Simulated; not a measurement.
Two structures of C2H4ClF, closed shell, reached by relaxing down either side of one saddle point (PBE0-D4/def2-TZVP). Energies are electronic, without zero-point energy. Basis: def2-TZVPP and def2-QZVPP; cores frozen in the correlated methods. Extrapolation: Hartree–Fock as exp(−7.88 √X), correlation as X^−2.97. First:

Cl1  (0.293, -2.037, 0.333)
C2  (-0.178, -0.505, -0.449)
H3  (0.303, -0.511, -1.428)
F4  (-1.526, -0.519, -0.647)
C5  (0.207, 0.673, 0.394)
H6  (-0.107, 1.590, -0.108)
H7  (1.288, 0.697, 0.537)
H8  (-0.280, 0.612, 1.368)
(Å)

Second:

| atom | x (Å) | y (Å) | z (Å) |
| --- | --- | --- | --- |
| Cl1 | 0.1330 | -1.9820 | 2.0736 |
| C2 | -0.1513 | 0.1193 | -1.0184 |
| H3 | 0.5463 | -0.4427 | -1.6301 |
| F4 | -1.4150 | -0.0794 | -1.3843 |
| C5 | 0.1753 | 0.9142 | -0.0157 |
| H6 | -0.5761 | 1.4544 | 0.5462 |
| H7 | 1.2193 | 1.0511 | 0.2307 |
| H8 | 0.0685 | -1.0348 | 1.1981 |

Task: Which bonds change from the first to the second?

Result: C₂H₄ClF (CC(F)Cl) → C₂H₃F (C=CF) + HCl; bonds formed: Cl1–H8; bonds broken: Cl1–C2, C5–H8.

Task: Give the saddle point's structure and its height above each. (To be estimated.)

Result: The calculation gives: 2.636 eV above the first and 1.758 eV above the second (CCSD(T) at an estimated basis limit (MP2 extrapolated from triple and quadruple zeta, plus CCSD(T) − MP2 in triple zeta)).
```
8
angstrom
Cl -0.0279 -1.9670 1.1338
C -0.1426 -0.1527 -0.7459
H 0.5606 -0.8021 -1.2542
F -1.3567 -0.2678 -1.1604
C 0.1835 0.7761 0.2389
H -0.5802 1.4995 0.5018
H 1.2181 1.1024 0.2520
H 0.1452 -0.1884 1.0340
```

The T1 diagnostic stays at or below 0.023.

For scale, one of the runs: CCSD(T)/def2-TZVPP, 191 basis functions, launched by `dft run in.yaml --threads 2 --pin off --events-out ev --progress --plain --max-ram 4352MiB`. Time: 2.1 min of wall clock on 2 CPU threads of an Arm Neoverse N1; the host was shared. Peak host memory: 2.2 GiB.
